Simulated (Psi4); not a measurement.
triplet silylene (H2Si), triplet, geometry from GFN2-xTB. Base run: BLYP/def2-TZVP in Psi4 1.11.

The Psi4 input:
```
memory 2 GB

molecule mol {
0 3
Si   -0.006391   -0.001951    0.085235
H     0.045667    1.283842   -0.567511
H     0.043812   -1.256535   -0.625785
}

set {
  basis def2-tzvp
  reference uks
}

energy('blyp')
print_variables()
```

Variants of this job, named by their change:

| change | ΔE vs base (eV) | <S^2> | SCF cycles | dipole (D) |
|---|---|---|---|---|
| base | 0.00 | 2.002 | 7 | 0.06 |
| charge = 0; multiplicity = 5 | 8.09 | 6.002 | 7 | 0.01 |
| charge = 2; multiplicity = 3 | 28.83 | 2.007 | 7 | - |
| charge = -1; multiplicity = 2 | -1.08 | 0.755 | 8 | - |
| charge = 0; multiplicity = 7 | [?] | [?] | 7 | [?] |
| charge = 1; multiplicity = 2 | 7.97 | 0.751 | 7 | - |
| charge = 1; multiplicity = 4 | [?] | [?] | 7 | - |
| charge = 0; multiplicity = 1 | -0.25 | 0.000 | 7 | 1.08 |

Question: Fill in the missing entries.

Answer: 
- charge = 0; multiplicity = 7, ΔE vs base (eV): 19.95
- charge = 0; multiplicity = 7, <S^2>: 12.000
- charge = 0; multiplicity = 7, dipole (D): 2.14
- charge = 1; multiplicity = 4, ΔE vs base (eV): 12.88
- charge = 1; multiplicity = 4, <S^2>: 3.753

Open shells are given as the SCF converged; they aren't shown to be the lowest states, and a large step between rows can be another state.

All states are at the same geometry, so the differences are vertical. Another spin state of an ion may lie lower. Anions depend strongly on diffuse functions, and one that lies above the neutral species isn't bound at this level. A row whose <S^2> is well above S(S+1) is a mixture of spin states.
